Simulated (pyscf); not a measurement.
HO–SiH₃ + HO–Ga(OH)–F → HO–SiH₂–O–Ga(OH)–F + H₂, a multi-bond step (singlet surface; H–O, Ga–O, H–Si broken, Ga–O, H–H, O–Si formed). Structures and frequencies: ωB97X-D3(BJ)/def2-SVP in PySCF. Energies in kcal/mol from the separated reactants.

Small-basis levels: PySCF, no dispersion term, spherical d functions. AM1 to PM7: differences of heats of formation from MOPAC, which are fitted to 298 K values and so differ in kind from electronic energies by zero-point and thermal terms. Cost: rough CPU time at the saddle relative to B3LYP/6-31G*+LANL2DZ, from one job on a shared machine.

```json
[
 {"level": "HF/6-31G*+LANL2DZ", "barrier": "22.3", "reaction energy": "-30.3", "cost": "0.1"},
 {"level": "PBE/6-31G*+LANL2DZ", "barrier": "-0.5", "reaction energy": "-32.5", "cost": "2"},
 {"level": "B3LYP/3-21G", "barrier": "-20.4", "reaction energy": "-48.9", "cost": "0.9"},
 {"level": "M06-2X/6-31G*+LANL2DZ", "barrier": "?", "reaction energy": "-37.7", "cost": "2"},
 {"level": "PBE/def2-SVP", "barrier": "-0.3", "reaction energy": "-26.2", "cost": "2"},
 {"level": "AM1", "barrier": "?", "reaction energy": "-29.6", "cost": "–"},
 {"level": "PM6", "barrier": "-20.3", "reaction energy": "-71.9", "cost": "–"},
 {"level": "ωB97M-D3(BJ)/def2-TZVP", "barrier": "?", "reaction energy": "-28.3", "cost": "–"}
]
```

Question: Some entries are withheld; supply them.

Answer: 
- M06-2X/6-31G*+LANL2DZ, barrier: 0.0
- AM1, barrier: 19.0
- ωB97M-D3(BJ)/def2-TZVP, barrier: 7.9

Against the last row the barrier runs from -28.2 (B3LYP/3-21G) to +14.5 kcal/mol (HF/6-31G*+LANL2DZ). At PBE/6-31G*+LANL2DZ, B3LYP/3-21G, PBE/def2-SVP, PM6 this geometry lies under the separated reactants, which doesn't rule out a barrier from the reactant adduct. The entries are single points on another level's saddle. ωB97M-D3(BJ)/def2-TZVP has limits of its own. On the reactant side the descent ends in an adduct with a Ga–O, O–Si contact, 21.7 kcal/mol under the separated species and 26.3 kcal/mol under the saddle at ωB97X-D3(BJ)/def2-TZVP. On the product side the descent ends in an adduct of H₂ with the ring-closed product, 1.1 kcal/mol under the separated species and 37.9 kcal/mol under the saddle at ωB97X-D3(BJ)/def2-TZVP. What is counted as formed (Ga–O, O–Si) is already present as a longer contact in the reactant adduct; forming that adduct is a step of its own. What is counted as broken (Ga–O) persists as a longer, dative contact in the product adduct, and the separated product keeps such a contact too. At the saddle there is also a short H–Si contact that neither side keeps. At ωB97X-D3(BJ)/def2-TZVP the barrier from the zero used here is 4.5 kcal/mol. HO–SiH₂–O–Ga(OH)–F is closed to a four-membered ring by a dative Ga–O contact; the short Ga–Si distance across the ring is no bond. One saddle was located; it need not be the lowest between these sides. In the def2 sets elements up to Kr have no core potential.
